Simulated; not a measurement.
The input, for the program:

```yaml
crystal:
  periodic: [false, false, false]
  atoms:
    - {symbol: Al, position_ang: [0.000000, 0.000000, 0.000000]}
    - {symbol: P, position_ang: [0.000000, 0.000000, 1.903000]}
basis:
  gaussian: {orbitals: def2-SVP}
magnetization: {spin_polarized: false}
correlation: {method: ccsdt_q_b, electrons: outside_noble_gas, diis_vectors: 4}
```

```sh
$ dft run in.yaml --threads 1 --pin off --events-out ev --progress --plain --max-ram 2393MiB
```

Log:

```
527 factors; integrals over basis functions are off by at most 1.3e-7 eV
mean field evaluation 1: about -15844.1264 eV, gradient 1.8e1 eV
mean field evaluation 2: about -15844.1313 eV, gradient 1.8e1 eV
mean field evaluation 4: about -15845.8489 eV, gradient 7.5e-1 eV
mean field evaluation 8: about -15845.8533 eV, gradient 2.2e-5 eV
mean field evaluation 16: about -15845.8529 eV, gradient 2.2e-1 eV
mean field evaluation 32: about -15844.6729 eV, gradient 1.7e-4 eV
mean field evaluation 64: about -15844.6729 eV, gradient 1.4e-4 eV
mean field evaluation 96: about -15844.5592 eV, gradient 5.4e0 eV
mean field evaluation 128: about -15845.8543 eV, gradient 8.9e-2 eV
mean field -15845.85332200 eV, -582.3243688785 hartree, gradient 1.3e-6 eV, S^2 0.000000; 8 other end points of the search recorded, 0 dependent functions left out; unrestricted orbitals would lower it
mean field evaluation 160: about -15847.0285 eV, gradient 5.8e-1 eV
...
cycle  12  -5.71769627 eV  change    1.3e-4 eV  update   6.1e-5
cycle  13  -5.71773529 eV  change   -3.9e-5 eV  update   3.6e-5
cycle  14  -5.71775888 eV  change   -2.4e-5 eV  update   1.7e-5
cycle  15  -5.71777488 eV  change   -1.6e-5 eV  update   9.6e-6
cycle  16  -5.71779415 eV  change   -1.9e-5 eV  update   5.6e-6
cycle  17  -5.71779039 eV  change    3.8e-6 eV  update   2.9e-6
cycle  18  -5.71778893 eV  change    1.5e-6 eV  update   1.8e-6
cycle  19  -5.71778559 eV  change    3.3e-6 eV  update   1.2e-6
cycle  20  -5.71778433 eV  change    1.3e-6 eV  update   7.3e-7
cycle  21  -5.71778421 eV  change    1.2e-7 eV  update   4.7e-7
perturbative correction -0.03692202 eV, -0.0013568590 hartree
Total energy: -15851.60802823 eV, -582.5358504317 hartree
```

Ran on 1 thread of Arm Neoverse V2, shared host: 2.8 s wall, 0.1 GiB peak host memory.
